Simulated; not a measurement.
Isomers of C$_{2}$H$_{4}$S$_{2}$, relaxed with PBE0-D4/def2-TZVP; electronic energies, one conformer each and not always the lowest. Functionals use def2-TZVPP; CBS adds triple-zeta CCSD(T) − MP2 to the MP2 limit of def2-TZVPP and def2-QZVPP.

Q: Order them by energy at frozen-core CCSD(T)/CBS, lowest first. (Estimate.)
A. `CC1SS1`
B. `CSC=S`
C. `C1CSS1`

A: A (0.0 kcal/mol), B (4.1 kcal/mol), C (5.3 kcal/mol).

Q: How do HF/CBS(def2), ωB97M-V, r2SCAN-D4, MP2/CBS(def2) place them (kcal/mol, against `CC1SS1`)? (Estimate.)

A: the program gave:
| isomer | HF/CBS(def2) | ωB97M-V | r2SCAN-D4 | MP2/CBS(def2) |
| --- | --- | --- | --- | --- |
| `C1CSS1` | 3.5 | 4.6 | 6.7 | 7.7 |
| `CSC=S` | 1.2 | 4.2 | 0.9 | 6.3 |

Wall times of runs on species here: PBE0-D4/def2-TZVP vibrational analysis (3 runs), 96 s to 2.1 min each. They ran on 2 threads of Arm Neoverse V1 or Arm Neoverse V2. Shared hosts; development build.
